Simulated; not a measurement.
Gas-phase electronic energies from the program, PBE0-D4/def2-TZVP geometries. CCSD(T)/CBS is the MP2 limit (def2-TZVPP, def2-QZVPP) plus CCSD(T) − MP2 in def2-TZVPP, frozen cores. This one scheme is used for every species. Functionals use def2-TZVPP. B3LYP here is the variant with VWN-RPA as its local correlation; programs differ in this. HSE06 is defined as in plane-wave codes. One conformer a species, not always the lowest.

Reaction (formal exchange of groups at a C–O bond): `C=C(F)OC` + `C=CF` → `C=C(F)C(=C)F` + CH₃OH

`C=C(F)OC`:

Z-matrix (Å, degrees):
```
C
O 1 1.424
H 1 1.088 2 105.8
H 1 1.091 2 111.3 3 -119.1
H 1 1.094 2 110.5 3 118.6
C 2 1.328 1 116.4 3 -176.3
F 6 1.339 2 113.0 1 -44.7
C 6 1.321 2 125.6 1 138.0
H 8 1.079 6 119.4 2 -4.7
H 8 1.079 6 120.1 2 173.5
```

`C=CF`:

Z-matrix (Å, degrees):
```
C
C 1 1.316
H 1 1.081 2 119.2
H 1 1.082 2 121.6 3 -180.0
F 2 1.336 1 122.3 3 180.0
H 2 1.084 1 125.7 3 0.0
```

`C=C(F)C(=C)F`:

```xyz
10

C    -0.602    0.103    1.747
C     0.001   -0.327    0.651
F     0.703   -1.467    0.656
C    -0.001    0.328   -0.651
C     0.602   -0.103   -1.747
F    -0.702    1.467   -0.656
H    -0.539   -0.461    2.668
H    -1.164    1.025    1.722
H     0.539    0.460   -2.668
H     1.163   -1.025   -1.722
```

CH₃OH:

```xyz
6

C     0.343    0.058   -0.076
O    -1.010   -0.239   -0.332
H     0.861    0.041   -1.036
H     0.817   -0.682    0.580
H     0.476    1.054    0.364
H    -1.487   -0.231    0.500
```

| level | ΔE (kJ/mol) | difference from CCSD(T)/CBS |
| --- | --- | --- |
| LDA (SPW92) | -25.7 | 5.7 |
| B97M-V | -30.4 | 1.0 |
| PBE0-D4 | -28.3 | 3.1 |
| r2SCAN0-D4 | -27.7 | 3.7 |
| HSE06-D4 | -28.6 | 2.8 |
| ωB97M-V | -23.7 | 7.7 |
| B3LYP | -24.4 | 7.0 |
| r2SCANh | -27.3 | 4.1 |
| HSE06 | -27.5 | 3.9 |
| SCS-MP2/def2-TZVPP | -28.3 | 3.1 |
| CCSD(T)/def2-TZVPP | -28.4 | 3.0 |
| HF/def2-QZVPP | -19.0 | 12.4 |
| MP2/def2-QZVPP | -33.0 | -1.6 |
| SCS-MP2/def2-QZVPP | -30.1 | 1.3 |
| HF/CBS(def2) | -19.0 | 12.4 |
| MP2/CBS(def2) | -34.2 | -2.8 |
| CCSD(T)/CBS | -31.4 | 0 |

Largest T1 diagnostic among the species: 0.012.

At CCSD(T), def2-SVP lies +10.4 kJ/mol from the extrapolated value and def2-TZVPP +3.0 kJ/mol. Leaving LDA and LC-ωPBE aside and taking each functional with its dispersion term where it has one, the values, not all of them listed here, spread over 8.6 kJ/mol, from B97M-V to ωB97X-V.

CCSD(T)/CBS has its own doubt, a few kJ/mol and more with outer-core shells, so smaller differences from it don't rank the levels.

Wall times of runs on species here (6 to 10 atoms): HSE06-D4/def2-TZVPP single point, 1.1 s on 2 threads; LC-wPBE/def2-TZVPP single point, 1.9 s on 4 threads; wB97X-V/def2-TZVPP single point (4 runs), 3.3 to 4.8 s each on 2 to 4 threads; wB97M-V/def2-TZVPP single point (4 runs), 4.1 to 6.5 s each on 2 to 4 threads; CCSD(T)/def2-TZVPP single point (4 runs), 6.5 to 87 s each on 2 to 4 threads; CCSD(T)/def2-QZVPP single point, 87 s on 2 threads. They ran on Intel Xeon Platinum 8259CL or Intel Xeon Platinum 8488C (where recorded). Some hosts were shared with other jobs. The program was a development build.
